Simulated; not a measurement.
# BN (singlet): wave-function methods side by side at distance B1–N2 = 2.833 Å, 6-31G

One table from this session's results is given with a row withheld; the runs are named, their logs left out.

Computed with an electronic-structure code, Gaussian basis. Level: 6-31G, core rule «outside noble gas», up to 2 orbitals frozen.

To be run: UHF; CCSD(T) on RHF; CCSD(T) on UHF; BCCD(T) on RHF; CISD; CCSDT(Q) on RHF; CCSDT(Q) on UHF; CISDTQ; CCSDTQ on RHF; CASSCF and MRCISD+Q, 2 electrons in 2 orbitals; CASSCF and NEVPT2, 2 electrons in 2 orbitals; CASSCF and MRCISD+Q, 8 electrons in 8 orbitals; CASSCF and NEVPT2, 8 electrons in 8 orbitals; Full CI.

23 further runs of the same task are left out: 2 for a known fault of the program, 16 that didn't finish, 5 set aside as unsound or not needed.

## The geometry

The geometry derives from a PBE0/def2-TZVP stationary point (not a proven minimum). One bond is set to the value named and the two fragments are kept rigid.

2 atoms, charge 0, spin multiplicity 1.

Atoms are counted from 1 here; the program's logs count them from 0.

No contacts short enough for the rule that draws bonds.

Coordinates:

```xyz
2
charge 0, multiplicity 1
B     0.00000    0.00000    0.00000
N     0.00000    0.00000    2.83300
```

The first run:

Input file in.yaml:

```yaml
crystal:
  periodic: [false, false, false]
  atoms:
    - {symbol: B, position_ang: [0.000000, 0.000000, 0.000000]}
    - {symbol: N, position_ang: [0.000000, 0.000000, 2.833000]}
basis:
  gaussian: {orbitals: 6-31G}
magnetization: {spin_polarized: true, initial_magnetization: 0}
hamiltonian: {xc: hf}
output: {orbitals: {seedname: orbitals}}
```

Run with:

```sh
dft run in.yaml --threads 1 --pin off --events-out ev --progress --plain --max-ram 2393MiB
```

Steps of the session up to this table: UHF; CCSD(T) on RHF; CCSD(T) on UHF; BCCD(T) on RHF; CISD; CCSDT(Q) on RHF; CCSDT(Q) on UHF; CISDTQ; CCSDTQ on RHF; CASSCF and MRCISD+Q, 2 electrons in 2 orbitals; CASSCF and NEVPT2, 2 electrons in 2 orbitals; CASSCF and MRCISD+Q, 8 electrons in 8 orbitals; CASSCF and NEVPT2, 8 electrons in 8 orbitals; Full CI.

One of the session's tables, all rows but one given; the rest of the session is left out.

| method | from FCI (kcal/mol) |
| --- | --- |
| RHF | +130.20 |
| RMP2 | ? |
| CISD | +26.48 |
| RCCSD | +11.73 |
| RCCSD(T) | +4.12 |
| BCCD(T) | +4.68 |
| RCCSDT | +2.56 |
| CISDTQ | +4.69 |
| RCCSDT(Q) | -0.10 |
| RCCSDTQ | +0.23 |
| CASSCF valence | +33.66 |
| NEVPT2 valence | +11.01 |
| MRCISD valence | +1.32 |
| MRCISD+Q valence | +0.48 |
| FCI | 0 |

**Question.** Estimate the row for RMP2.

As computed: from FCI (kcal/mol): +46.37. In the column «from FCI (kcal/mol)» it lies between CASSCF valence (+33.66) and RHF (+130.20).

Not comparable, so not listed: CASSCF and MRCISD+Q, 2 electrons in 2 orbitals (they don't share determinant, frozen orbitals or solution with the rows shown, or repeat one).

To keep in mind: The report flags that the cluster equations may have other roots. Left out of the table: CASSCF pair, NEVPT2 pair (the active space lost an orbital or holds another state than full CI finds). Left out of the table: UHF, UMP2, UCCSD, UCCSD(T), UCCSDT, UCCSDT(Q) (another determinant or state than the rows shown). The program flags RCCSD(T), BCCD(T), RCCSDT(Q), RCCSDTQ as in doubt, so those rows may rest on another solution; read them beside their warnings. RCCSDT(Q) falls below full CI, which methods that aren't variational can do. Warnings in the runs' records: large orbital response, passed over end.

Run times: 14 timed runs behind this (inputs of 2 atoms) took 0.24 to 23 s of wall time each (median 1.9 s), on one thread of Arm Neoverse V2. Of these: BCCD(T)/6-31G, 1 s; CCSD(T)/6-31G (2 runs), 0.93 to 7 s each; CCSDT(Q)/6-31G (2 runs), 1.8 to 21 s each; CCSDTQ/6-31G, 23 s. This isn't a like-for-like benchmark. The hosts were shared, and the program was a development build.
